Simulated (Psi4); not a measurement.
**LiO (SMILES [Li][O]) at UCCSD/aug-cc-pVDZ-DK (DKH2, density fitting, density fitting for correlation, qc module occ)**

Aim: the energy change on altering one bond length of LiO at UCCSD/aug-cc-pVDZ-DK (DKH2, density fitting, density fitting for correlation, qc module occ), from 2 runs. 

The calculation is run with Psi4 1.11.

8 further runs of the same task are left out: 5 that didn't finish, 3 set aside as unsound or not needed.

### 1 The molecule

LiO has 2 atoms, charge 0, and is taken as a doublet. SMILES: `[Li][O]`. The shape comes from GFN2-xTB, which is rough for such elements, and wasn't checked as a minimum.

Bond lengths: Li1–O2 1.566 Å.

### 2 A single-point energy at UCCSD/aug-cc-pVDZ-DK (DKH2, density fitting, density fitting for correlation, qc module occ)

The input, job.py:

```python
import psi4

psi4.set_memory(1600000000)
psi4.set_num_threads(1)
psi4.set_output_file('lio.out', False)

m = psi4.geometry("""
0 2
Li     0.000000     0.000000     0.000000
O      0.000000     0.000000     1.565800
symmetry c1
no_reorient
no_com
""")

options = {'basis': 'aug-cc-pVDZ-DK', 'reference': 'uhf', 'scf_type': 'df', 'cc_type': 'df', 'qc_module': 'occ', 'relativistic': 'dkh', 'dkh_order': 2}
psi4.set_options(options)

result = psi4.energy("ccsd")
print(f'total energy {result:.8f} hartree = {result * 27.211386:.5f} eV')
```

The run is started by

```console
$ python job.py
```

lio.out:

```text
[...]
  Running in c1 symmetry.
[...]
  Nuclear repulsion =    8.111031457453059
[...]
  Multiplicity = 2
[...]
  Nalpha       = 6
  Nbeta        = 5
[...]
    Number of basis functions: 46
[...]
   @DF-UHF iter   1:   -82.27365117109073   -9.38836e-01   8.31925e-03 ADIIS/DIIS
[...]
   @DF-UHF iter  12:   -82.34203910702416   -3.14060e-12   3.52505e-09 DIIS
[...]
   @S^2 Observed:                7.582808481E-01
[...]
    Orbital Energies [Eh]
    ---------------------
    Alpha Occupied:
       1A    -20.500548     2A     -2.432382     3A     -1.192285
       4A     -0.504249     5A     -0.437876     6A     -0.412977
    Alpha Virtual:
       7A     -0.009344     8A      0.012356     9A      0.012943
      10A      0.017974    11A      0.033383    12A      0.054083
      13A      0.057200    14A      0.084479    15A      0.173364
      16A      0.174258    17A      0.176613    18A      0.194589
      19A      0.194694    20A      0.204868    21A      0.246311
      22A      0.260871    23A      0.318989    24A      0.330533
      25A      0.337132    26A      0.418148    27A      0.555483
[...]
  @DF-UHF Final Energy:   -82.34203910702416
   => Energetics <=
    Nuclear Repulsion Energy =              8.1110314574530591
    One-Electron Energy =                -130.7508213843418332
    Two-Electron Energy =                  40.2977508198646035
    Total Energy =                        -82.3420391070241635
  UHF NO Occupations:
  HONO-2 :    4  A 1.9983375
  HONO-1 :    5  A 1.9980843
[...]
 Multipole Moments:
 ------------------------------------------------------------------------------------
     Multipole            Electronic (a.u.)      Nuclear  (a.u.)        Total (a.u.)
 ------------------------------------------------------------------------------------
 L = 1.  Multiply by 2.5417464519 to convert [e a0] to [Debye]
 Dipole X            :         -0.0000000            0.0000000           -0.0000000
 Dipole Y            :          0.0000000            0.0000000            0.0000000
 Dipole Z            :        -26.1690054           23.6714653           -2.4975401
 Magnitude           :                                                    2.4975401
[...]
	DF-SCS-MP2 Total Energy (a.u.)     :   -82.51479585199655
	DF-SOS-MP2 Total Energy (a.u.)     :   -82.51334012805077
	DF-SCS(N)-MP2 Total Energy (a.u.)  :   -82.41929989799786
[...]
	DF-MP2 Total Energy (a.u.)         :   -82.51770729988807
[...]
	DF-CCSD Total Energy (a.u.)        :   -82.53026056896452
[...]
```

On the terminal:

```text
total energy -82.53026057 hartree = -2245.76278 eV
```

Run time: 6.9 s. Hardware: 1 thread of INTEL XEON PLATINUM 8581C at 2.10GHz (Emerald Rapids), shared host; peak memory 0.22 GiB.

### 3 The distorted shape

The input, lio.sdf:

```

     RDKit          3D

  2  1  0  0  0  0  0  0  0  0999 V2000
    0.0033    0.0008    0.0009 Li  0  0  0  0  0  1  0  0  0  0  0  0
    0.0639   -0.0096    1.5180 O   0  0  0  0  0  1  0  0  0  0  0  0
  2  1  1  0
M  RAD  1   2   2
M  END
$$$$
```

The input, run_ase.py:

```python
import numpy as np
from ase.calculators.psi4 import Psi4
from ase.io import read

mol = read('lio.sdf')
calc = Psi4(atoms=mol, method='ccsd', basis='aug-cc-pVDZ-DK', memory='1600MB', num_threads=1, charge=0, multiplicity=2, label='lio', reference='uhf')
calc.psi4.set_options({'scf_type': 'df', 'cc_type': 'df', 'qc_module': 'occ', 'relativistic': 'dkh', 'dkh_order': 2})
mol.calc = calc

print(f'energy: {mol.get_potential_energy():.6f} eV')
```

The run is started by

```console
$ python run_ase.py
```

lio.dat:

```text
[...]
  Running in c1 symmetry.
[...]
  Nuclear repulsion =    8.364534558781298
[...]
  Multiplicity = 2
[...]
  Nalpha       = 6
  Nbeta        = 5
[...]
    Number of basis functions: 46
[...]
   @DF-UHF iter   1:   -82.26758326698715   -9.25438e-01   8.42736e-03 DIIS/ADIIS
[...]
   @DF-UHF iter  12:   -82.33704843634098   -2.65743e-12   3.08324e-09 DIIS
[...]
   @S^2 Observed:                7.579416264E-01
[...]
    Orbital Energies [Eh]
    ---------------------
    Alpha Occupied:
       1A    -20.500579     2A     -2.427327     3A     -1.196316
       4A     -0.508090     5A     -0.441669     6A     -0.416944
    Alpha Virtual:
       7A     -0.008415     8A      0.012432     9A      0.013013
      10A      0.018114    11A      0.033773    12A      0.054854
      13A      0.058026    14A      0.084617    15A      0.173655
      16A      0.175650    17A      0.176994    18A      0.195369
      19A      0.195475    20A      0.205545    21A      0.248131
      22A      0.263067    23A      0.317918    24A      0.335544
      25A      0.341992    26A      0.422245    27A      0.556660
[...]
  @DF-UHF Final Energy:   -82.33704843634098
   => Energetics <=
    Nuclear Repulsion Energy =              8.3645345587812976
    One-Electron Energy =                -131.2283205531122405
    Two-Electron Energy =                  40.5267375579899536
    Total Energy =                        -82.3370484363409787
  UHF NO Occupations:
  HONO-2 :    4  A 1.9983554
  HONO-1 :    5  A 1.9981779
[...]
 Multipole Moments:
 ------------------------------------------------------------------------------------
     Multipole            Electronic (a.u.)      Nuclear  (a.u.)        Total (a.u.)
 ------------------------------------------------------------------------------------
 L = 1.  Multiply by 2.5417464519 to convert [e a0] to [Debye]
 Dipole X            :         -0.1372615            0.0405263           -0.0967352
 Dipole Y            :          0.0235564           -0.0069550            0.0166014
 Dipole Z            :         -3.4362938            1.0145622           -2.4217316
 Magnitude           :                                                    2.4237197
[...]
	DF-SCS-MP2 Total Energy (a.u.)     :   -82.50984971743793
	DF-SOS-MP2 Total Energy (a.u.)     :   -82.50845986362833
	DF-SCS(N)-MP2 Total Energy (a.u.)  :   -82.41400627492315
[...]
	DF-MP2 Total Energy (a.u.)         :   -82.51262942505714
[...]
	DF-CCSD Total Energy (a.u.)        :   -82.52538813405009
[...]
```

On the terminal:

```text
energy: -2245.630193 eV
```

It took 6 s on 1 thread of INTEL XEON PLATINUM 8581C at 2.10GHz (Emerald Rapids), shared host; peak memory 0.23 GiB.

### 4 Summary of results

At UCCSD/aug-cc-pVDZ-DK (DKH2, density fitting, density fitting for correlation, qc module occ):

```
                                                                   quantity         value
                                                  first shape: total energy  -82.53026 Eh
    first shape: HOMO energy (Hartree–Fock orbitals) (highest over α and β)      -9.77 eV
     first shape: LUMO energy (Hartree–Fock orbitals) (lowest over α and β)      -0.25 eV
                                            first shape: correlation energy    -188.2 mEh
                             first shape: ⟨S²⟩ of the reference determinant         0.758
                                              distorted shape: total energy  -82.52539 Eh
distorted shape: HOMO energy (Hartree–Fock orbitals) (highest over α and β)      -9.90 eV
 distorted shape: LUMO energy (Hartree–Fock orbitals) (lowest over α and β)      -0.23 eV
                                        distorted shape: correlation energy    -188.3 mEh
                         distorted shape: ⟨S²⟩ of the reference determinant         0.758
         energy change with the Li1–O2 bond shortened from 1.566 to 1.518 Å      0.133 eV
```

In words: With the Li1–O2 bond shortened from 1.566 to 1.518 Å the energy rises by 0.13 eV (12.8 kJ/mol). The first shape isn't relaxed at this level, so the change isn't measured from a minimum.
